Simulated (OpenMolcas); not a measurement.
# A workflow on CHF2 (difluoromethyl radical)

Wanted: the energy (ROHF/STO-3G), then the energy (CASSCF(3,3)/STO-3G), then a single-point energy (CASPT2(3,3)/STO-3G), then the energy (SC-NEVPT2(3,3)/STO-3G), then a single-point energy (MRCI(3,3)/STO-3G) of CHF2 (difluoromethyl radical). 

Program for the calculation: OpenMolcas 26.06.

4 further runs of the same task are left out: 1 for a known fault of the program, 3 set aside as unsound or not needed.

### Step 1. The structure to begin with

CHF2: 4 atoms, total charge 0, spin state doublet. As SMILES, `F[CH]F`. The F1–C2 distance was set to 3.302 Å, away from the relaxed value. At this shape a bond of the SMILES string is far longer than usual.

Bond lengths: C2–F3 1.321 Å, C2–H4 1.090 Å. Angles: F3–C2–H4 114.3°.

### Step 2. The energy at ROHF/STO-3G (run 1)

Contents of step1.input:

```
>>> EXPORT MOLCAS_PRINT=2
&GATEWAY
BasLib = $CurrDir
Coord
4
bohr
F     -5.81737448     1.07034844    -1.36222231
C      0.07294343     0.11980864     0.46184906
F      0.81844038    -2.20493244    -0.05593589
H      1.39178329     1.58491330    -0.13813898
Basis = STO-3G
Group = NoSym
&SEWARD
&SCF
UHF
Spin = 2
Scramble = 0.25
PrOrbitals = 1 1
&RASSCF
FileOrb = $Project.UnaOrb
Spin = 2
Nactel = 1 0 0
Inactive = 12
Ras2 = 1
OutOrbitals = Canonical
OrbListing = Nothing
```

The basis set STO-3G is read from a file made from the Basis Set Exchange's data (not shown).

On the command line:

```console
export MOLCAS_MEM=1860
pymolcas step1.input > step1.log
```

The log of the run:

```text
--- Start Module: gateway ---
[...]
--- Stop Module: gateway /rc=_RC_ALL_IS_WELL_ ---
[...]
      Basis functions           16
[...]
--- Start Module: scf ---
[...]
       Convergence after  49 Iterations
[...]
::    Total SCF energy                               -233.8582709906
[...]
      Total spin, S                                     0.5000003528
[...]
--- Stop Module: scf /rc=_RC_ALL_IS_WELL_ ---
[...]
--- Start Module: rasscf ---
[...]
      Number of active orbitals                  1
[...]
      Spin quantum number                      0.5
[...]
      Active orbitals                            1
[...]
      Number of CSFs                             1
[...]
      Number of root(s) required                 1
[...]
      Convergence after  4 iterations
[...]
      printout of CI-coefficients larger than  0.05 for root  1
      energy=    -233.858271
      conf/sym  1     Coeff  Weight
             1  u   1.00000 1.00000
      Natural orbitals and occupation numbers for root  1
      sym 1:   1.000000
      ************************************************************************************************************************
      *                                                    Final results                                                     *
[...]
::    RASSCF root number  1 Total energy:   -233.85827093
[...]
      Total electronic charge=   25.000000
      Total            charge=   -0.000000
[...]
      Dipole Moment (debye):
      Origin of the operator (angstrom)=   -0.9617   -0.1921   -0.2235
                   X=  1.2275E+00               Y=  2.4509E-01               Z= -6.0931E-01           Total=  1.3922E+00
      Quadrupole Moment (debye*angstrom):
[...]
--- Stop Module: rasscf /rc=_RC_ALL_IS_WELL_ ---
[...]
```

Wall time 3 s (1 thread of Arm Neoverse V1, shared host); peak memory 0.37 GiB.

### Step 3. The energy at CASSCF(3,3)/STO-3G (run 2)

Contents of step2.input:

```
>>> EXPORT MOLCAS_PRINT=2

&GATEWAY
 BasLib = $CurrDir
 Coord
 4
 bohr
 F     -5.81737448     1.07034844    -1.36222231
 C      0.07294343     0.11980864     0.46184906
 F      0.81844038    -2.20493244    -0.05593589
 H      1.39178329     1.58491330    -0.13813898
 Basis = STO-3G
 Group = NoSym

&SEWARD

&RASSCF
 FileOrb = $CurrDir/step1.RasOrb
 Spin = 2
 Nactel = 3 0 0
 Inactive = 11
 Ras2 = 3
 OrbListing = Nothing
 OrbAppear = Compact
```

The basis set STO-3G is read from a file made from the Basis Set Exchange's data (not shown).

On the command line:

```console
export MOLCAS_MEM=1860
pymolcas step2.input > step2.log
```

The log of the run:

```text
--- Start Module: gateway ---
[...]
--- Stop Module: gateway /rc=_RC_ALL_IS_WELL_ ---
--- Start Module: seward ---
[...]
      Basis functions           16
--- Stop Module: seward /rc=_RC_ALL_IS_WELL_ ---
--- Start Module: rasscf ---
[...]
      Number of active orbitals                  3
[...]
      Spin quantum number                      0.5
[...]
      Active orbitals                            3
[...]
      Number of CSFs                             8
[...]
      Number of root(s) required                 1
[...]
      Convergence after 25 iterations
[...]
      printout of CI-coefficients larger than  0.05 for root  1
      energy=    -233.882376
      conf/sym  111     Coeff  Weight
             2  u20   0.60231 0.36278
             4  udu   0.42900 0.18404
             6  uud  -0.24766 0.06134
             7  u02  -0.62597 0.39184
      Natural orbitals and occupation numbers for root  1
      sym 1:   0.999999   0.970946   1.029056
      ************************************************************************************************************************
      *                                                    Final results                                                     *
[...]
::    RASSCF root number  1 Total energy:   -233.88237596
[...]
      Total electronic charge=   25.000000
      Total            charge=   -0.000000
[...]
      Dipole Moment (debye):
      Origin of the operator (angstrom)=   -0.9617   -0.1921   -0.2235
                   X= -8.0356E-03               Y=  7.2561E-01               Z=  4.8800E-02           Total=  7.2729E-01
      Quadrupole Moment (debye*angstrom):
[...]
--- Stop Module: rasscf /rc=_RC_ALL_IS_WELL_ ---
[...]
```

Wall time 2 s (1 thread of Arm Neoverse V1, shared host); peak memory 0.37 GiB.

### Step 4. A single-point energy at CASPT2(3,3)/STO-3G (run 3)

Contents of step3.inp:

```
* CHF2 CASPT2

&GATEWAY
  BasLib=$CurrDir
  Coord
  4
  bohr
  F     -5.81737448     1.07034844    -1.36222231
  C      0.07294343     0.11980864     0.46184906
  F      0.81844038    -2.20493244    -0.05593589
  H      1.39178329     1.58491330    -0.13813898
  Basis=STO-3G
  Group=NoSym

&SEWARD

&RASSCF
  FileOrb=$CurrDir/step2.RasOrb
  Spin=2
  Nactel=3 0 0
  Inactive=11
  Ras2=3
  OrbListing=Nothing
  OrbAppear=Compact

&CASPT2
  Imaginary=0.1
  Frozen=3
```

The basis set STO-3G is read from a file made from the Basis Set Exchange's data (not shown).

On the command line:

```console
export MOLCAS_MEM=1860
pymolcas step3.inp > step3.log
```

The log of the run:

```text
--- Start Module: gateway ---
[...]
--- Stop Module: gateway /rc=_RC_ALL_IS_WELL_ ---
[...]
      Basis functions           16
[...]
--- Start Module: rasscf ---
[...]
      Number of active orbitals                  3
[...]
      Spin quantum number                      0.5
[...]
      Active orbitals                            3
[...]
      Number of CSFs                             8
[...]
      Number of root(s) required                 1
[...]
      Convergence after  4 iterations
[...]
      printout of CI-coefficients larger than  0.05 for root  1
      energy=    -233.882376
      conf/sym  111     Coeff  Weight
             2  u20   0.60231 0.36278
             4  udu   0.42900 0.18404
             6  uud  -0.24766 0.06134
             7  u02  -0.62597 0.39184
      Natural orbitals and occupation numbers for root  1
      sym 1:   0.999999   0.970946   1.029056
      ************************************************************************************************************************
      *                                                    Final results                                                     *
[...]
::    RASSCF root number  1 Total energy:   -233.88237596
[...]
      Total electronic charge=   25.000000
      Total            charge=   -0.000000
[...]
      Dipole Moment (debye):
      Origin of the operator (angstrom)=   -0.9617   -0.1921   -0.2235
                   X= -8.0593E-03               Y=  7.2561E-01               Z=  4.8799E-02           Total=  7.2729E-01
      Quadrupole Moment (debye*angstrom):
[...]
--- Stop Module: rasscf /rc=_RC_ALL_IS_WELL_ ---
--- Start Module: caspt2 ---
[...]
      E2 (Variational):          -0.0473286804
      Total energy:            -233.9297046361
[...]
      Reference weight:           0.97950
[...]
::    CASPT2 Root  1     Total energy:   -233.92970464
[...]
```

Wall time 1.7 s (1 thread of Arm Neoverse V1, shared host); peak memory 0.37 GiB.

### Step 5. The energy at SC-NEVPT2(3,3)/STO-3G (run 4)

Contents of step4.inp:

```
&GATEWAY
  BasLib=$CurrDir
  Coord
  4
  bohr
  F     -5.81737448     1.07034844    -1.36222231
  C      0.07294343     0.11980864     0.46184906
  F      0.81844038    -2.20493244    -0.05593589
  H      1.39178329     1.58491330    -0.13813898
  Basis=STO-3G
  Group=NoSym

&SEWARD

&RASSCF
  FileOrb=$CurrDir/step2.RasOrb
  Spin=2
  Nactel=3 0 0
  Inactive=11
  Ras2=3
  OrbListing=Nothing
  OrbAppear=Compact

&CASPT2
  SC-NEVPT2
  Frozen=3
```

The basis set STO-3G is read from a file made from the Basis Set Exchange's data (not shown).

On the command line:

```console
export MOLCAS_MEM=1860
pymolcas step4.inp > step4.log
```

The log of the run:

```text
--- Start Module: gateway ---
[...]
--- Stop Module: gateway /rc=_RC_ALL_IS_WELL_ ---
[...]
      Basis functions           16
[...]
--- Start Module: rasscf ---
[...]
      Number of active orbitals                  3
[...]
      Spin quantum number                      0.5
[...]
      Active orbitals                            3
[...]
      Number of CSFs                             8
[...]
      Number of root(s) required                 1
[...]
      Convergence after  4 iterations
[...]
      printout of CI-coefficients larger than  0.05 for root  1
      energy=    -233.882376
      conf/sym  111     Coeff  Weight
             2  u20   0.60231 0.36278
             4  udu   0.42900 0.18404
             6  uud  -0.24766 0.06134
             7  u02  -0.62597 0.39184
      Natural orbitals and occupation numbers for root  1
      sym 1:   0.999999   0.970946   1.029056
      ************************************************************************************************************************
      *                                                    Final results                                                     *
[...]
::    RASSCF root number  1 Total energy:   -233.88237596
[...]
      Total electronic charge=   25.000000
      Total            charge=   -0.000000
[...]
      Dipole Moment (debye):
      Origin of the operator (angstrom)=   -0.9617   -0.1921   -0.2235
                   X= -8.0593E-03               Y=  7.2561E-01               Z=  4.8799E-02           Total=  7.2729E-01
      Quadrupole Moment (debye*angstrom):
[...]
--- Stop Module: rasscf /rc=_RC_ALL_IS_WELL_ ---
[...]
      E2 (Variational):          -0.0450123802
[...]
      E2 (Variational):          -0.0450066754
      Total energy:            -233.9273826311
[...]
      Reference weight:           0.98161
[...]
::    SC-NEVPT2 Root  1     Total energy:   -233.92738263
[...]
```

It took 1.7 s on 1 thread of Arm Neoverse V1, shared host; peak memory 0.37 GiB.

### Step 6. The energy at MRCI(3,3)/STO-3G (run 5)

Contents of step5.input:

```
&gateway
 baslib
 $CurrDir
 coord
 4
 bohr
 F     -5.81737448     1.07034844    -1.36222231
 C      0.07294343     0.11980864     0.46184906
 F      0.81844038    -2.20493244    -0.05593589
 H      1.39178329     1.58491330    -0.13813898
 basis
 STO-3G
 group
 NoSym

&seward

&rasscf
 fileorb
 $CurrDir/step2.RasOrb
 spin
 2
 nactel
 3 0 0
 inactive
 11
 ras2
 3
 orblisting
 Nothing
 orbappear
 Compact

&motra
 lumorb
 frozen
 3

&guga
 electrons
 19
 spin
 2
 inactive
 8
 active
 3
 ciall
 1

&mrci
 sdci
```

The basis set STO-3G is read from a file made from the Basis Set Exchange's data (not shown).

On the command line:

```console
export MOLCAS_MEM=1860
pymolcas step5.input > step5.log
```

The log of the run:

```text
--- Start Module: gateway ---

                                              &GATEWAY

                       available to each process: 1.9 GB of memory, 1 thread

 Basis Set     1 Label: F.STO-3G
 Basis set is read from library:.
 basistype.tbl is not found

 Basis Set     2 Label: C.STO-3G
 Basis set is read from library:.
 basistype.tbl is not found

 Basis Set     3 Label: F.STO-3G
 Basis set is read from library:.
 basistype.tbl is not found

[... 245 lines left out ...]
      conf/sym  111     Coeff  Weight
[... 30 lines left out ...]
      Von Neumann Entropy (Root   1) =  1.49939
[... 220 lines left out ...]
      ENERGY CONVERGENCE THRESHOLD  1.00E-08
[... 96 lines left out ...]
          CI CORRELATION ENERGY:    -0.06255965
[... 78 lines left out ...]
  CI State   1     Total energy:   -233.94493560     QDav:     -0.00287395     QACPF:     -0.00255905
[... 151 lines left out ...]
    PROPERTY :ONEHAM 0   COMPONENT:   1
     GAUGE ORIGIN:      0.00000000      0.00000000      0.00000000
             ROOT:       1
       ELECTRONIC:   -422.63419265
          NUCLEAR:     47.55894427
            TOTAL:   -375.07524838

    PROPERTY :FCKINT     COMPONENT:   1
     GAUGE ORIGIN:      0.00000000      0.00000000      0.00000000
             ROOT:       1
       ELECTRONIC:   -150.66509346
          NUCLEAR:      0.00000000
            TOTAL:   -150.66509346

--- Stop Module: mrci /rc=_RC_ALL_IS_WELL_ ---
--- Module mrci spent 1 second ---

.##################.
.# Happy landing! #.
.##################.

    Timing: Wall=2.64 User=1.76 System=0.87
```

It took 2.9 s on 1 thread of Arm Neoverse V1, shared host; peak memory 0.37 GiB.

The run stopped without converging.

### Step 7. Summary of results

```
                         quantity                                                                value
 run 1, ROHF/STO-3G: total energy                                                        -233.85827 Eh
run 1, ROHF/STO-3G: dipole moment                                                               1.39 D
        run 2, CASSCF(3,3)/STO-3G  no result (a known fault or a wrong state: its values are left out)
        run 3, CASPT2(3,3)/STO-3G  no result (a known fault or a wrong state: its values are left out)
     run 4, SC-NEVPT2(3,3)/STO-3G  no result (a known fault or a wrong state: its values are left out)
          run 5, MRCI(3,3)/STO-3G                                            no result (not converged)
```

Mulliken charges (run 1, ROHF/STO-3G) run from -0.11 on F3 to +0.09 on C2; they depend strongly on the basis. 3 of the 5 runs ended normally but are set aside, since settings or state are in doubt.
